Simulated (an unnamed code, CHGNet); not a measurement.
**Equilibrium volume per atom of 1T (CdI2-type) SnSe2 at several levels of theory**

No measured value is used here.

| level (code) | value (Å³/atom) |
|---|---|
| CHGNet 0.3.0 (CHGNet) | (withheld) |
| LDA (unnamed code) | 24.57 |
| PBE (unnamed code) | 30.40 |
| PBE+SOC (unnamed code) | (withheld) |
| PBEsol (unnamed code) | 25.90 |
| PBE-D3(BJ) (unnamed code) | 25.57 |
| r²SCAN (unnamed code) | 27.80 |
| r²SCAN-D4 (unnamed code) | (withheld) |
| HSE06 (unnamed code) | 29.26 |

**Question.** Complete the blanks.

**Answer.** 
- CHGNet 0.3.0 (CHGNet), value (Å³/atom): 30.74
- PBE+SOC (unnamed code), value (Å³/atom): 30.32
- r²SCAN-D4 (unnamed code), value (Å³/atom): 26.59

LDA, PBE, PBE+SOC, PBEsol, r²SCAN, HSE06: the cell comes from a level without a dispersion term, which matters for the spacing of layers, chains or molecules. PBE, PBE+SOC: the values come from equation-of-state fits, which are loose for layers bound this weakly. The directly relaxed cells have 30.14 and 30.13 Å³/atom, so the gap between the two rows is fit scatter and no effect of spin–orbit coupling. Cutoffs and k meshes differ between the levels. The unnamed code's density-functional and Hartree–Fock values are scalar-relativistic unless marked +SOC, with PAW data made under PBE.

Machine-learned potentials (CHGNet 0.3.0) are trained on DFT data, which may include these solids.
